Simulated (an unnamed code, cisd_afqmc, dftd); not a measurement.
Barrier from H (doublet) + H2O2 (hydrogen peroxide, SMILES OO) to the saddle point below; geometries are wB97X-D3(BJ)/def2-SVP stationary points, and the saddle point found need not be the lowest.
```
O
H 1 0.9703
O 1 1.5303 2 98.82
H 3 0.9693 1 97.85 2 -131.96
H 1 1.5332 2 96.50 3 168.74
```
Charge 0, spin multiplicity 2.

Property: barrier height (electronic, no zero-point energy), in kcal/mol. Radicals and triplets start from unrestricted determinants; spin-orbit coupling is neglected. Correlated methods leave the cores frozen. No relativity. AFQMC is phaseless with a CISD trial state; ± is one standard error, without the phaseless bias. Outlying blocks are dropped, and bars are widened where a walk drifts. Over all cases where full CI ran beside it in this data, AFQMC minus full CI had a median of +0.1 mEh and passed +0.4 mEh in a tenth of the cases. CBS(X,Y): correlation extrapolated as X^-3, Hartree-Fock from the larger set (Q,5: extrapolated as (X+1)exp(-9√X)). A bracket is a step between two methods taken in the basis named. Double hybrids freeze cores in their MP2 part. For partners of very few electrons the exact lower level stands in for a higher one. The UHF reference of H3O2 (saddle point or complex, doublet) is spin-contaminated (<S^2> up to 0.22 over the pure value in the sets run).

```
level                                                                      program  barrier height (kcal/mol)
-------------------------------------------------------------  -------------------  -------------------------
HF/cc-pVTZ                                                                 unnamed                       14.3
r2SCAN-D3(BJ)/def2-TZVPD                                           unnamed + dftd3                       -1.5
PBE0/def2-TZVPD                                                            unnamed                        4.6
wB97X-V/def2-TZVPD                                                         unnamed                        8.3
wB97M-V/def2-TZVPD                                                         unnamed                        7.2
B2PLYP-D4/def2-TZVPD                                               unnamed + dftd4                        [?]
MP2/cc-pVDZ                                                                unnamed                       21.2
MP2/cc-pV5Z                                                                unnamed                       21.0
CCSD/cc-pVQZ                                                               unnamed                        8.3
CCSD/cc-pV5Z                                                               unnamed                        8.2
CCSD/CBS(cc-pVQZ,cc-pV5Z)                                                  unnamed                        8.1
AFQMC/CISD/cc-pVDZ                                                      cisd_afqmc                  7.7 ± 0.2
AFQMC/CISD/cc-pVTZ                                                      cisd_afqmc                  7.1 ± 0.4
CCSD(T)/CBS(cc-pVTZ,cc-pVQZ) + [AFQMC/CISD - CCSD(T)]/cc-pVDZ  unnamed + cisd_afqmc                  6.1 ± 0.2
CCSD(T)/CBS(cc-pVTZ,cc-pVQZ) + [AFQMC/CISD - CCSD(T)]/cc-pVTZ  unnamed + cisd_afqmc                  6.5 ± 0.4
```

Q: What belongs in the gaps?

A: 
- B2PLYP-D4/def2-TZVPD, barrier height (kcal/mol): 5.1

The unnamed code is a first-principles code.
